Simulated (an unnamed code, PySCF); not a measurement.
Stretching the B1–H2 bond in BH3 (SMILES B) (multiplicity 1 held, fragments rigid). Energies count from the point at 1.189 Å.
Geometry at that point (charge 0, multiplicity 1):
```xyz
4

B      0.0000     0.0000     0.0000
H     -0.1273     1.1826    -0.0014
H     -0.9604    -0.7015    -0.0150
H      1.0877    -0.4811     0.0164
```

Restricted levels (R-, RO-) in cc, def2 and unpolarised 6-31G sets keep to the state of the molecule at rest. Unrestricted levels (U-) break spin symmetry where that is lower. Active spaces are followed from a long bond inwards. Curves can end on different states.

Frozen-core correlation. Rows in 6-31G* carry no dispersion term and start afresh at each structure (6-31G* with six Cartesian d functions).

The values were computed with the unnamed code (Gaussian basis) for Hartree–Fock, density functionals and correlated methods; PySCF for 6-31G* rows. Each number belongs to the level named beside it.

```
level                                  energy at R = 3.806 Å (kcal/mol)
-------------------------------------  --------------------------------
U-HF/6-31G*                                                       89.42
R-r2SCAN/cc-pVTZ                                             (withheld)
U-B3LYP/6-31G*                                                   111.54
R-wB97X-V/cc-pVTZ                                            (withheld)
U-MP2/cc-pVTZ                                                    107.72
U-CCSD(T)/cc-pVTZ                                                110.10
SC-NEVPT2 on CASSCF(2,2)/cc-pVTZ                                 106.37
FIC-NEVPT4(SD) on CASSCF(2,2)/cc-pVTZ                            109.05
FIC-MRCISD+Q on CASSCF(2,2)/cc-pVTZ                              109.50
```

Problem. Some entries are withheld; supply them.

Solution. 
- R-r2SCAN/cc-pVTZ, energy at R = 3.806 Å (kcal/mol): 140.39
- R-wB97X-V/cc-pVTZ, energy at R = 3.806 Å (kcal/mol): 162.29

Doubts at one or more of the structures used: a spin-contaminated determinant (U-HF/6-31G*, U-B3LYP/6-31G*, U-MP2/cc-pVTZ, U-CCSD(T)/cc-pVTZ); a restricted determinant that unrestricted orbitals would lower (R-r2SCAN/cc-pVTZ, R-wB97X-V/cc-pVTZ).

The unnamed code is a first-principles code.
